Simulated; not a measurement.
Input file:

```yaml
crystal:
  periodic: [false, false, false]
  atoms:
    - {symbol: N, position_ang: [0.000000, -0.259401, 3.019458]}
    - {symbol: Na, position_ang: [0.000000, 0.084645, -2.036379]}
    - {symbol: H, position_ang: [0.000000, 1.674093, 4.487616]}
basis:
  gaussian: {orbitals: 6-31G}
magnetization: {spin_polarized: false, initial_magnetization: 1}
correlation: {method: ccsdt_q, electrons: outside_noble_gas}
```

```sh
$ dft run in.yaml --threads 1 --pin off --events-out ev --progress --plain --max-ram 2393MiB
```

Output:

```
475 factors; integrals over basis functions are off by at most 1.2e-7 eV
mean field evaluation 1: about -5885.0946 eV, gradient 3.4e1 eV
mean field evaluation 2: about -5885.0942 eV, gradient 3.4e1 eV
mean field evaluation 4: about -5885.9633 eV, gradient 3.4e1 eV
mean field evaluation 8: about -5890.0919 eV, gradient 7.5e0 eV
mean field evaluation 16: about -5890.1745 eV, gradient 6.6e0 eV
mean field evaluation 32: about -5887.8530 eV, gradient 1.4e1 eV
mean field evaluation 64: about -5890.3286 eV, gradient 1.2e0 eV
mean field evaluation 96: about -5890.8118 eV, gradient 4.9e-2 eV
mean field evaluation 128: about -5890.8044 eV, gradient 5.7e-1 eV
mean field evaluation 160: about -5887.8477 eV, gradient 6.5e0 eV
...
mean field -5890.81221237 eV, -216.4833558685 hartree, gradient 6.4e-7 eV, S^2 0.750000; 21 other end points of the search recorded, 0 dependent functions left out
...
determinant -5890.81221237 eV, -216.4833558685 hartree, with singles and doubles -5894.42931050 eV, -216.6162817730 hartree
determinant -5890.77460339 eV, -216.4819737642 hartree, with singles and doubles -5894.34821001 eV, -216.6133013851 hartree
determinant -5890.75570217 eV, -216.4812791572 hartree, with singles and doubles -5894.34460279 eV, -216.6131688224 hartree
determinant -5890.70679753 eV, -216.4794819447 hartree, with singles and doubles -5894.22220346 eV, -216.6086707300 hartree
determinant -5890.61548669 eV, -216.4761263334 hartree, with singles and doubles -5893.71267974 eV, -216.5899460785 hartree
determinant -5890.48574924 eV, -216.4713585700 hartree, with singles and doubles -5894.31251926 eV, -216.6119897742 hartree
determinant -5890.00614900 eV, -216.4537335862 hartree, with singles and doubles -5895.25156203 eV, -216.6464989594 hartree
determinant -5890.00614834 eV, -216.4537335621 hartree, with singles and doubles -5895.25161919 eV, -216.6465010600 hartree
determinant -5888.02764189 eV, -216.3810247909 hartree, with singles and doubles -5893.20717782 eV, -216.5713692256 hartree
determinant -5887.99089601 eV, -216.3796744049 hartree, with singles and doubles -5893.19843369 eV, -216.5710478849 hartree
determinant -5887.86633099 eV, -216.3750967249 hartree, with singles and doubles -5893.04744691 eV, -216.5654992230 hartree
determinant -5890.00614900 eV, -216.4537335862 hartree, with singles and doubles -5895.35229642 eV, -216.6502008802 hartree
determinant -5890.00614834 eV, -216.4537335621 hartree, with singles and doubles -5895.35325371 eV, -216.6502360598 hartree
unrestricted determinant -5897.37951343 eV, -216.7246997313 hartree, S^2 2.7194
6 core orbitals not correlated: weight in the atoms' cores, before any rotation towards them, 1.000 or more for the frozen orbitals, at most 0.000 for the correlated occupied ones
reference -5890.00614834 eV, -216.4537335621 hartree; 4, 3 occupied and 14, 15 virtual orbitals, 475 factors
second order -3.52403286 eV of doubles, -0.00006232 eV of singles
...
the amplitudes didn't converge, or were refused; trying again from the screening CCSD amplitudes
...
cycle 290  -5.71497254 eV  change   -6.0e-7 eV  update   1.3e-6
cycle 291  -5.71497283 eV  change   -2.9e-7 eV  update   1.9e-6
cycle 292  -5.71497285 eV  change   -2.0e-8 eV  update   1.5e-6
cycle 293  -5.71497288 eV  change   -3.5e-8 eV  update   1.3e-6
cycle 294  -5.71497322 eV  change   -3.3e-7 eV  update   1.3e-6
cycle 295  -5.71497352 eV  change   -3.1e-7 eV  update   1.3e-6
cycle 296  -5.71497352 eV  change    3.3e-9 eV  update   1.2e-6
cycle 297  -5.71497359 eV  change   -6.4e-8 eV  update   1.4e-6
cycle 298  -5.71497311 eV  change    4.8e-7 eV  update   1.2e-6
cycle 299  -5.71497198 eV  change    1.1e-6 eV  update   1.4e-6
Error: not converged in 300 cycles: update norm 4.781e-6, energy change -2.623e-6 eV, smallest ratio of the change in the update to the step in singles and doubles: 1.7e-2
```

The run gave no result to rely on (not converged).

Ran on 1 thread of AMD EPYC 7B13, shared host: 19 s wall, 0.14 GiB peak host memory.
